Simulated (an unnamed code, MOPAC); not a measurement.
Molecule: acetic acid, C2H4O2 (charge 0, singlet). SMILES: CC(=O)O

Atoms: C1, O2, O3, H4, C5, H6, H7, H8. Bonds: C1-O2, C1-O3, C1-C5, O3-H4, C5-H6, C5-H7, C5-H8.

Bond lengths (Å) and angles (degrees) optimised at AM1 with MOPAC; MNDO with MOPAC; HF/STO-3G with the unnamed code; B3LYP/6-31G* with the unnamed code, each started from the B3LYP-D3(BJ)/def2-TZVP structure (unnamed code) of the last column. A row stands for all coordinates that are equal there; 9 of 16 kinds are shown. 6-31G* holds six Cartesian d functions. No wavenumbers were computed at MNDO, HF/STO-3G, so these may be saddle points.

```json
[
 {"coordinate": "C1-O2", "AM1": "1.234", "MNDO": "1.231", "HF/STO-3G": "1.216", "B3LYP/6-31G*": "1.210", "B3LYP-D3(BJ)/def2-TZVP": "1.203"},
 {"coordinate": "C1-O3", "AM1": "1.364", "MNDO": "1.359", "HF/STO-3G": "1.392", "B3LYP/6-31G*": "1.359", "B3LYP-D3(BJ)/def2-TZVP": "1.356"},
 {"coordinate": "C1-C5", "AM1": "1.486", "MNDO": "1.522", "HF/STO-3G": "1.537", "B3LYP/6-31G*": "1.508", "B3LYP-D3(BJ)/def2-TZVP": "1.501"},
 {"coordinate": "O3-H4", "AM1": "0.971", "MNDO": "0.949", "HF/STO-3G": "0.990", "B3LYP/6-31G*": "0.976", "B3LYP-D3(BJ)/def2-TZVP": "0.970"},
 {"coordinate": "C5-H6", "AM1": "1.117", "MNDO": "1.108", "HF/STO-3G": "1.085", "B3LYP/6-31G*": "1.090", "B3LYP-D3(BJ)/def2-TZVP": "1.086"},
 {"coordinate": "C5-H7", "AM1": "1.118", "MNDO": "1.109", "HF/STO-3G": "1.086", "B3LYP/6-31G*": "1.095", "B3LYP-D3(BJ)/def2-TZVP": "1.091"},
 {"coordinate": "O2-C1-O3", "AM1": "116.5", "MNDO": "118.6", "HF/STO-3G": "121.8", "B3LYP/6-31G*": "122.5", "B3LYP-D3(BJ)/def2-TZVP": "122.4"},
 {"coordinate": "O2-C1-C5", "AM1": "129.4", "MNDO": "126.8", "HF/STO-3G": "126.8", "B3LYP/6-31G*": "126.2", "B3LYP-D3(BJ)/def2-TZVP": "126.1"},
 {"coordinate": "O3-C1-C5", "AM1": "114.1", "MNDO": "114.6", "HF/STO-3G": "111.4", "B3LYP/6-31G*": "111.3", "B3LYP-D3(BJ)/def2-TZVP": "111.5"}
]
```

Mean signed difference of all 7 bond lengths from B3LYP-D3(BJ)/def2-TZVP: AM1 0.016 Å, MNDO 0.013 Å, HF/STO-3G 0.014 Å, B3LYP/6-31G* 0.005 Å.
